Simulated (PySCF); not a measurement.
# One shape, several levels: C4H2 (SMILES C#CC#C)

We compute a comparison of 6 runs (HF/STO-3G, M06-2X/aug-cc-pVDZ, M06-L/aug-cc-pVDZ, SVWN5/aug-cc-pVDZ, r2SCAN/aug-cc-pVDZ, SCS-MP2/aug-cc-pVDZ) of C4H2. The job is set up through a Python script.

The calculation is run with PySCF 2.14.0.

1 further run of the same task is left out (set aside as unsound or not needed).

**1. The structure to begin with**

C4H2: 6 atoms, total charge 0, spin state singlet. SMILES: `C#CC#C`. The coordinates come from a PBE0-D4/def2-TZVP relaxation.

Bond lengths: C1–C2 1.205 Å, C2–C3 1.364 Å, C3–C4 1.205 Å, C1–H5 1.064 Å, C4–H6 1.064 Å. Angles: C1–C2–C3 180.0°, C2–C3–C4 180.0°, C2–C1–H5 180.0°, C3–C4–H6 180.0°.

**2. The energy at HF/STO-3G (run 1)**

File input.py:

```python
# C#CC#C
from pyscf import gto, scf

mol = gto.M(
    atom='''
C        1.419140      -1.102190       0.574700
C        0.512970      -0.398530       0.207720
C       -0.513080       0.398350      -0.207780
C       -1.419150       1.102170      -0.574710
H        2.219890      -1.723930       0.898960
H       -2.219770       1.724120      -0.898890
''',
    basis='sto-3g',
    verbose=4,
    max_memory=1860,
)

mf = scf.RHF(mol)
mf.conv_tol = 1e-10
mf.kernel()
if not mf.converged:
    mf = mf.newton().run(mf.mo_coeff, mf.mo_occ)

e_tot = mf.e_tot
print(f'total energy: {e_tot:.8f} hartree')
```

Run with:

```
OMP_NUM_THREADS=1 python input.py
```

Standard output:

```text
PySCF version 2.14.0

[INPUT] num. atoms = 6
[INPUT] num. electrons = 26
[INPUT] charge = 0
[INPUT] spin (= nelec alpha-beta = 2S) = 0
[INPUT] symmetry False subgroup None
[INPUT] Mole.unit = angstrom
[INPUT] Symbol           X                Y                Z      unit          X                Y                Z       unit  Magmom
[INPUT]  1 C      1.419140000000  -1.102190000000   0.574700000000 AA    2.681785932415  -2.082837237234   1.086025603788 Bohr   0.0
[INPUT]  2 C      0.512970000000  -0.398530000000   0.207720000000 AA    0.969372810118  -0.753112552423   0.392533910595 Bohr   0.0
[INPUT]  3 C     -0.513080000000   0.398350000000  -0.207780000000 AA   -0.969580679992   0.752772401720  -0.392647294162 Bohr   0.0
[INPUT]  4 C     -1.419150000000   1.102170000000  -0.574710000000 AA   -2.681804829677   2.082799442712  -1.086044501049 Bohr   0.0
[INPUT]  5 H      2.219890000000  -1.723930000000   0.898960000000 AA    4.194984126661  -3.257755557921   1.698788196939 Bohr   0.0
[INPUT]  6 H     -2.219770000000   1.724120000000  -0.898890000000 AA   -4.194757359526   3.258114605885  -1.698655916110 Bohr   0.0

nuclear repulsion = 77.3949781903943
number of shells = 14
number of NR pGTOs = 66
number of NR cGTOs = 22
basis = sto-3g
ecp = {}

******** <class 'pyscf.scf.hf.RHF'> ********
method = RHF
initial guess = minao
damping factor = 0
level_shift factor = 0
DIIS = <class 'pyscf.scf.diis.CDIIS'>
diis_start_cycle = 1
diis_space = 8
diis_damp = 0
SCF conv_tol = 1e-10
SCF conv_tol_grad = None
SCF max_cycles = 50
direct_scf = True
direct_scf_tol = 1e-13
Set gradient conv threshold to 1e-05
Initial guess from minao.
init E= -151.593237624813
  HOMO = -0.181502438652563  LUMO = 0.156361447678587  gap/eV = 9.19374
cycle= 1 E= -150.554651306613  delta_E= 1.04  |g|= 0.274  |ddm|= 3.77
  HOMO = -0.292329638208736  LUMO = 0.273775072770667  gap/eV = 15.40449
cycle= 2 E= -150.586974001233  delta_E= -0.0323  |g|= 0.0693  |ddm|=  0.5
  HOMO = -0.302409828758144  LUMO = 0.273790425484071  gap/eV = 15.67921
cycle= 3 E= -150.589287242175  delta_E= -0.00231  |g|= 0.00761  |ddm|= 0.161
  HOMO = -0.301292082362037  LUMO = 0.275231635458496  gap/eV = 15.68801
cycle= 4 E= -150.589300100979  delta_E= -1.29e-05  |g|= 0.00448  |ddm|= 0.0109
  HOMO = -0.301108415841142  LUMO = 0.275614178895398  gap/eV = 15.69342
cycle= 5 E= -150.589305825885  delta_E= -5.72e-06  |g|= 0.000322  |ddm|= 0.00476
  HOMO = -0.301200359751789  LUMO = 0.27564339972848  gap/eV = 15.69672
cycle= 6 E= -150.589305915087  delta_E= -8.92e-08  |g|= 2.89e-05  |ddm|= 0.000853
  HOMO = -0.301205188803444  LUMO = 0.275641468071268  gap/eV = 15.69680
cycle= 7 E= -150.589305915451  delta_E= -3.64e-10  |g|= 4.56e-06  |ddm|= 5.63e-05
  HOMO = -0.301205536885491  LUMO = 0.275641582071302  gap/eV = 15.69681
cycle= 8 E= -150.589305915457  delta_E= -6.2e-12  |g|= 5.03e-07  |ddm|= 7.16e-06
  HOMO = -0.301205419333372  LUMO = 0.27564162968425  gap/eV = 15.69681
Extra cycle  E= -150.589305915457  delta_E= 1.14e-13  |g|= 1.86e-07  |ddm|= 8.4e-07
converged SCF energy = -150.589305915457
total energy: -150.58930592 hartree
```

It took 0.5 s on 1 thread of Arm Neoverse V2, shared host; peak memory 0.1 GiB.

**3. The energy at M06-2X/aug-cc-pVDZ (run 2)**

File input.py:

```python
from pyscf import gto, dft

system = gto.Mole()
system.atom = '''
C      2.681786    -2.082837     1.086026
C      0.969373    -0.753113     0.392534
C     -0.969581     0.752772    -0.392647
C     -2.681805     2.082799    -1.086045
H      4.194984    -3.257756     1.698788
H     -4.194757     3.258115    -1.698656
'''
system.unit = 'bohr'
system.verbose = 3
system.max_memory = 1860
system.charge = 0
system.basis = 'aug-cc-pvdz'
system.build()

mf = dft.RKS(system, xc='m06-2x')
mf.grids.level = 5
mf.conv_tol = 1e-10
mf.kernel()
if not mf.converged:
    mf = mf.newton().run(mf.mo_coeff, mf.mo_occ)

e_final = mf.e_tot
print(f'total energy: {e_final:.8f} hartree')
```

Run with:

```
OMP_NUM_THREADS=1 python input.py
```

Standard output:

```text
converged SCF energy = -153.437232139464
total energy: -153.43723214 hartree
```

Wall time 33 s (1 thread of Arm Neoverse V2, shared host); peak memory 0.62 GiB.

Runs 3 to 5 aren't shown in full; the table further down has their settings and results.

**4. The energy at SCS-MP2/aug-cc-pVDZ (run 6)**

File run.py:

```python
from pyscf import gto, scf, mp

mol = gto.M(
    atom=[
    ('C', (1.419140, -1.102190, 0.574700)),
    ('C', (0.512970, -0.398530, 0.207720)),
    ('C', (-0.513080, 0.398350, -0.207780)),
    ('C', (-1.419150, 1.102170, -0.574710)),
    ('H', (2.219890, -1.723930, 0.898960)),
    ('H', (-2.219770, 1.724120, -0.898890)),
],
    verbose=3,
    basis='aug-cc-pvdz',
    max_memory=1860,
    spin=0,
)

myscf = scf.RHF(mol)
myscf.conv_tol = 1e-10
myscf.kernel()
if not myscf.converged:
    myscf = myscf.newton().run(myscf.mo_coeff, myscf.mo_occ)

pt = mp.MP2(myscf, frozen=4).run()
e_final = myscf.e_tot + 1.2 * pt.e_corr_os + pt.e_corr_ss / 3
print('Final energy', e_final)
```

Run with:

```
OMP_NUM_THREADS=1 python run.py
```

Standard output:

```text
converged SCF energy = -152.51271294779
E(RMP2) = -153.023026374803  E_corr = -0.510313427013231
E(SCS-RMP2) = -153.009823194906  E_corr = -0.497110247115492
Final energy -153.0098231949056
```

It took 2.5 s on 1 thread of Arm Neoverse V2, shared host; peak memory 0.3 GiB.

**5. The series**

```tsv
run	level	integration grid	frozen core orbitals	energy (Eh)	dipole moment (D) of the reference	HOMO energy (eV)	LUMO energy (eV)	wall time
1	HF/STO-3G	–	–	-150.589306	0.00	-8.20	7.50	0.5 s
2	M06-2X/aug-cc-pVDZ	5	–	-153.437232	0.00	-8.84	-0.08	33 s
3	M06-L/aug-cc-pVDZ	5	–	-153.476882	0.00	-6.79	-1.59	35 s
4	SVWN5/aug-cc-pVDZ	5	–	-152.061790	0.00	-6.77	-2.03	11 s
5	r2SCAN/aug-cc-pVDZ	5	–	-153.399677	0.00	-6.80	-1.62	35 s
6	SCS-MP2/aug-cc-pVDZ	–	4	-153.009823	0.00	-10.10	0.95	2.5 s
```

**6. Outcome**

| quantity | value |
| --- | --- |
| run 6: total energy | -153.00982 Eh |
| run 6: dipole moment (Hartree–Fock density) | 0.00 D |
| run 6: HOMO energy (Hartree–Fock orbitals) | -10.10 eV |
| run 6: LUMO energy (Hartree–Fock orbitals) | 0.95 eV |
| run 6: HOMO–LUMO gap (Hartree–Fock orbitals) | 11.05 eV |
| run 6: correlation energy (4 core orbitals frozen) | -497.1 mEh |

What this shows: Over runs 1, 2, 3, 4, 5 the HOMO–LUMO gap runs from 4.74 eV (SVWN5/aug-cc-pVDZ) to 15.70 eV (HF/STO-3G). The two ends differ in method and basis. Totals of different functionals can't be ranked against each other. In run 1 the basis is minimal, so the values are rough. All runs together took 1.9 min, the longest 35 s.
